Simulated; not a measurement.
For K₃Sb (P6₃/mmc, No. 194), PBE (PAW) gives:

| Item | Result |
|---|---|
| equilibrium lattice constant a | 6.123 Å |
| c axis length | 10.873 Å |
| enthalpy of formation | -0.419 eV/atom |

### Question
What does r²SCAN+rVV10 (plane waves, PAW) give for the same quantities?

### Answer

- lattice constant a: 6.027 Å (drops by 1.6 %)
- lattice parameter c: 10.685 Å (decreases by 1.7 %)
- formation enthalpy: -0.551 eV/atom (moves by -0.132 eV/atom)

Changes are worked out from the printed values.

Unless a cell is named, each level is at its own relaxed cell (PBE 44.13, r²SCAN+rVV10 42.02 Å³/atom).

Levels without +SOC leave out spin–orbit coupling, which shifts energies and cells of such heavy elements.

The program's density-functional and Hartree–Fock values are scalar-relativistic unless marked +SOC, with PAW data made under PBE.

The program is a quantum-chemistry and plane-wave code.
